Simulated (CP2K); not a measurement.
# CH7NSi (SMILES C[SiH2]N) at GFN1-xTB

What is the vertical singlet–triplet gap of CH7NSi at GFN1-xTB? 

The calculation is run with CP2K 2026.2.

1 further run of the same task is left out (it didn't finish).

## Step 1: Starting point

CH7NSi has 10 atoms, charge 0, and is taken as a singlet. SMILES: `C[SiH2]N`. The coordinates come from a PBE0-D4/def2-TZVP relaxation. This is one conformer, not always the lowest.

Bond lengths: C1–Si2 1.871 Å, Si2–N3 1.720 Å, C1–H4 1.094 Å, C1–H5 1.093 Å, C1–H6 1.093 Å, Si2–H7 1.489 Å, Si2–H8 1.489 Å, N3–H9 1.007 Å, N3–H10 1.007 Å. Some angles: C1–Si2–N3 116.4°, C1–Si2–H7 108.4°, C1–Si2–H8 108.4°, N3–Si2–H7 106.9°, N3–Si2–H8 106.9°, Si2–C1–H4 110.5°, Si2–C1–H5 111.2°, Si2–C1–H6 111.2°, Si2–N3–H9 120.7°, Si2–N3–H10 120.7°.

## Step 2: A single-point energy at GFN1-xTB

run.inp reads:

```
&GLOBAL
  PROJECT_NAME run
  RUN_TYPE ENERGY
  PRINT_LEVEL MEDIUM
&END GLOBAL

&FORCE_EVAL
  METHOD QS
  &DFT
    &QS
      METHOD XTB
      EPS_DEFAULT 1.0E-10
      &XTB
        GFN_TYPE 1
        CHECK_ATOMIC_CHARGES F
      &END XTB
    &END QS
    ! isolated system
    &POISSON
      PERIODIC NONE
      POISSON_SOLVER ANALYTIC
    &END POISSON
    ! self-consistent field
    &SCF
      SCF_GUESS ATOMIC
      EPS_SCF 1.0E-06
      MAX_SCF 80
      ADDED_MOS 2
      &DIAGONALIZATION
        ALGORITHM STANDARD
      &END DIAGONALIZATION
      &MIXING
        METHOD BROYDEN_MIXING
        ALPHA 0.4
        NBUFFER 8
      &END MIXING
    &END SCF
    ! extra output
    &PRINT
      &MOMENTS
        PERIODIC F
        REFERENCE COM
        MAX_MOMENT 1
      &END MOMENTS
      &MO ON
        ENERGIES T
        OCCUPATION_NUMBERS T
        NDIGITS 6
        &EACH
          QS_SCF 0
        &END EACH
        ADD_LAST NUMERIC
      &END MO
      &HIRSHFELD OFF
      &END HIRSHFELD
    &END PRINT
  &END DFT
  ! structure
  &SUBSYS
    &CELL
      ABC 20.1 19.1 19.2
      PERIODIC NONE
    &END CELL
    &COORD
      C      8.764300    10.285300     8.784750
      Si    10.129600     9.096400     9.258550
      N     11.406400     9.740700    10.214950
      H      8.006500     9.777900     8.180250
      H      9.155100    11.122600     8.200750
      H      8.270400    10.692500     9.670950
      H     10.746800     8.569200     8.010350
      H      9.529100     7.977400    10.035750
      H     12.093500    10.354600     9.809650
      H     11.264500     9.948300    11.189650
    &END COORD
  &END SUBSYS
&END FORCE_EVAL
```

Command:

```
$ OMP_NUM_THREADS=1 cp2k.psmp -i run.inp > run.out 2>&1
```

Output:

```text
CP2K| version string:                                       CP2K version 2026.2
 CP2K| Input file name                                                   run.inp

 GLOBAL| Basis set file name                                           BASIS_SET
 GLOBAL| Potential file name                                           POTENTIAL
 GLOBAL| Coordinate file name                                      __STD_INPUT__
 GLOBAL| Method name                                                        CP2K
 GLOBAL| Project name                                                        run
 GLOBAL| Run type                                                         ENERGY
 GLOBAL| FFT library                                                       FFTW3
 GLOBAL| Diagonalization library                                       ScaLAPACK
 GLOBAL| Global print level                                               MEDIUM
 GLOBAL| Total number of message passing processes                             1
 GLOBAL| Number of threads for this process                                    1
 GLOBAL| CPU model name                                                  UNKNOWN

 CELL| Volume [angstrom^3]:                                          7371.072000
 CELL| Vector a [angstrom]:      20.100     0.000     0.000   |a| =    20.100000
 CELL| Vector b [angstrom]:       0.000    19.100     0.000   |b| =    19.100000
 CELL| Vector c [angstrom]:       0.000     0.000    19.200   |c| =    19.200000
 CELL| Angle (b,c), alpha [degree]:                                    90.000000
 CELL| Angle (a,c), beta  [degree]:                                    90.000000
 CELL| Angle (a,b), gamma [degree]:                                    90.000000
 CELL| Numerically orthorhombic:                                             YES
 CELL| Periodicity                                                          NONE

 GENERATE|  Preliminary Number of Bonds generated:                             0
 GENERATE|  Achieved consistency in connectivity generation.

 xTB| Parameter file                                             xTB1_parameters
 xTB| Basis expansion STO-NG                                                   6
 xTB| Basis expansion STO-NG for Hydrogen                                      4
 xTB| Repulsive pair potential accuracy                               0.1000E-09
 xTB| Repulsive enhancement factor                                      0.000000
 xTB| Halogen interaction potential                                            T
 xTB| Halogen interaction potential cutoff radius                         20.000
 xTB| Nonbonded interactions                                                   F
 xTB| vdW potential type:                                              DFTD3(BJ)
 xTB| D3 Dispersion: Parameter                                         dftd3.dat
 xTB| Huckel constants ks kp kd                        1.850     2.250     2.000
 xTB| Huckel constants ksp k2sh                                  2.080     2.850
 xTB| Mataga-Nishimoto exponent                                            2.000
 xTB| Repulsion potential exponent                                         1.500
 xTB| Coordination number scaling kcn(s) kcn(p) kc     0.006    -0.003    -0.005
 xTB| Electronegativity scaling                                           -0.007
 xTB| Halogen potential scaling kxr kx2                          1.300     0.440
 xTB| SCC mixer:                                                       AUTO
 xTB| tblite accuracy:                                                 1.000E+00
 xTB| tblite SCC mixer damping:                                            0.400
 xTB| tblite SCC mixer iterations:                                           250
 xTB| tblite SCC mixer memory:                                               250
 xTB| tblite SCC mixer solver:                                         GVD
 xTB| tblite SCC mixer omega0:                                         1.000E-02
 xTB| tblite SCC mixer min weight:                                     1.000E+00
 xTB| tblite SCC mixer max weight:                                     1.000E+05
 xTB| tblite SCC mixer weight factor:                                  1.000E-02

 vdW POTENTIAL|                                                   Pair Potential
 vdW POTENTIAL|          DFT-D3 (Version 3.1)
 vdW POTENTIAL|          Potential Form: S. Grimme et al, JCP 132: 154104 (2010)
 vdW POTENTIAL|          BJ Damping: S. Grimme et al, JCC 32: 1456 (2011)
 vdW POTENTIAL|          Cutoff Radius [Bohr]:                             15.00
 vdW POTENTIAL|          s6 Scaling Factor:                               1.0000
 vdW POTENTIAL|          a1 Damping Factor:                               0.6300
 vdW POTENTIAL|          s8 Scaling Factor:                               2.4000
 vdW POTENTIAL|          a2 Damping Factor:                               5.0000
 vdW POTENTIAL|          Cutoff for CN calculation:                   0.1000E-05

 ATOMIC KIND INFORMATION

  1. Atomic kind: C                                     Number of atoms:       1

     Orbital Basis Set                                             Carbon_STO-6G

       Number of orbital shell sets:                                           2
       Number of orbital shells:                                               2
       Number of primitive Cartesian functions:                               12
       Number of Cartesian basis functions:                                    4
       Number of spherical basis functions:                                    4
       Norm type:                                                              2

[... 116 lines left out ...]
  Step     Update method      Time    Convergence         Total energy    Change
[... 41 lines left out ...]
    41 Broy./Diag. 0.40E+00    0.0     0.00000192       -10.9886387492 -2.32E-06
    42 Broy./Diag. 0.40E+00    0.0     0.00000453       -10.9886390321 -2.83E-07
    43 Broy./Diag. 0.40E+00    0.0     0.00000211       -10.9886391717 -1.40E-07
    44 Broy./Diag. 0.40E+00    0.0     0.00000311       -10.9886391784 -6.78E-09
    45 Broy./Diag. 0.40E+00    0.0     0.00000195       -10.9886392336 -5.52E-08
    46 Broy./Diag. 0.40E+00    0.0     0.00000063       -10.9886391199  1.14E-07

  *** SCF run converged in    46 steps ***

  Core Hamiltonian energy:                                    -11.13690775314301
  Repulsive potential energy:                                   0.13080567729188
  Electronic energy:                                            0.01938663720508
  DFTB3 3rd order energy:                                       0.00067747045115
  Dispersion energy:                                           -0.00260115168232
  Correction for halogen bonding:                               0.00000000000000

  Total energy:                                               -10.98863911987722

 MULLIKEN POPULATION ANALYSIS

  # Atom   Element   Kind        Atomic population                    Net charge
       1     C          1                 4.196298                     -0.196298
       2     Si         2                 3.718481                      0.281519
       3     N          3                 5.495414                     -0.495414
[... 6 lines of this table left out ...]
      10     H          4                 0.785508                      0.214492
 # Total charge                          20.000000                     -0.000000

 TB_DIPOLE| Dipole type                                             non-periodic
 TB_DIPOLE| Ref. Point [Bohr]      19.13072571      18.05825865      17.74316386
 TB_DIPOLE| Moment [a.u.]           0.12952093       0.43221084       0.20474496
 TB_DIPOLE| Moment [Debye]          0.32920934       1.09857027       0.52040972
 TB_DIPOLE| Derivative [a.u.]       0.00000000       0.00000000       0.00000000

 MO| EIGENVALUES AND OCCUPATION NUMBERS
 MO|
 MO|  Index      Eigenvalue [a.u.]        Eigenvalue [eV]             Occupation
 MO|      1              -0.739385             -20.119686               2.000000
 MO|      2              -0.619239             -16.850340               2.000000
 MO|      3              -0.576238             -15.680232               2.000000
[... 8 lines of this table left out ...]
 MO|     12              -0.144567              -3.933860               0.000000
 MO| Sum:                                                              20.000000
 MO| E(Fermi):           -0.410733 a.u.        -11.176613 eV
 MO| Band gap:            0.246542 a.u.          6.708749 eV

 ENERGY| Total FORCE_EVAL ( QS ) energy [hartree]            -10.988639119877220

 MEMORY| Estimated peak process memory [MiB]                                 152

 -------------------------------------------------------------------------------
 ----                             MULTIGRID INFO                            ----
 -------------------------------------------------------------------------------
 total grid count     :          3422              cutoff [a.u.]            1.00

 -------------------------------------------------------------------------------
 -                                                                             -
 -                                T I M I N G                                  -
 -                                                                             -
 -------------------------------------------------------------------------------
 SUBROUTINE                       CALLS  ASD         SELF TIME        TOTAL TIME
                                MAXIMUM       AVERAGE  MAXIMUM  AVERAGE  MAXIMUM
 CP2K                                 1  1.0    0.005    0.005    0.104    0.104
 qs_init_subsys                       1  2.0    0.001    0.001    0.054    0.054
 qs_dispersion_pairpot_init           1  3.0    0.048    0.048    0.048    0.048
 qs_energies                          1  2.0    0.000    0.000    0.044    0.044
 scf_env_do_scf                       1  3.0    0.000    0.000    0.041    0.041
 scf_env_do_scf_inner_loop           46  4.0    0.001    0.001    0.041    0.041
 qs_scf_new_mos                      46  5.0    0.000    0.000    0.032    0.032
 calculate_dm_sparse                 47  6.0    0.000    0.000    0.021    0.021
 cp_dbcsr_plus_fm_fm_t               47  7.0    0.000    0.000    0.020    0.020
 dbcsr_multiply_generic              47  8.0    0.001    0.001    0.015    0.015
 make_m2s                            94  9.0    0.001    0.001    0.008    0.008
 eigensolver                         47  6.0    0.002    0.002    0.007    0.007
 qs_ks_update_qs_env                 46  5.0    0.000    0.000    0.006    0.006
 rebuild_ks_matrix                   46  6.0    0.000    0.000    0.005    0.005
 dbcsr_complete_redistribute        142  8.3    0.003    0.003    0.005    0.005
 -------------------------------------------------------------------------------

 -------------------------------------------------------------------------------
```

It took 0.3 s on 1 thread of Arm Neoverse V2, shared host.

(Continued in part 2 of 2.)
